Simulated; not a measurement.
Input:

Input:
```yaml
crystal:
  periodic: [false, false, false]
  atoms:
    - {symbol: O, position_ang: [0.04506196, -0.76326742, -0.00033480]}
    - {symbol: C, position_ang: [0.02554004, 0.62401008, 0.00008452]}
    - {symbol: C, position_ang: [1.39881450, -1.38514142, -0.00460205]}
    - {symbol: C, position_ang: [-1.41891819, 1.12299125, 0.00459498]}
    - {symbol: H, position_ang: [0.56425370, 1.02806812, 0.88086636]}
    - {symbol: H, position_ang: [0.55890179, 1.02852619, -0.88373893]}
    - {symbol: H, position_ang: [1.91752030, -0.92164996, -0.88283989]}
    - {symbol: H, position_ang: [1.92283869, -0.92210516, 0.87071378]}
    - {symbol: H, position_ang: [-1.94842248, 0.75240963, -0.87706723]}
    - {symbol: H, position_ang: [-1.94306535, 0.75195111, 0.88926030]}
    - {symbol: H, position_ang: [-1.46514037, 2.21777999, 0.00501936]}
basis:
  gaussian:
    orbitals: cc-pVTZ
hamiltonian:
  xc: pbe
total_charge: -1
magnetization: {spin_polarized: false}
correlation: {method: rpa, electrons: outside_noble_gas}
```

Which total energy does the run end on?

-193.72734 Eh (RPA@PBE/cc-pVTZ). The basis has 218 functions.

It need not be the lowest isomer of its formula. Whether it binds its extra electron was not tested at this geometry.
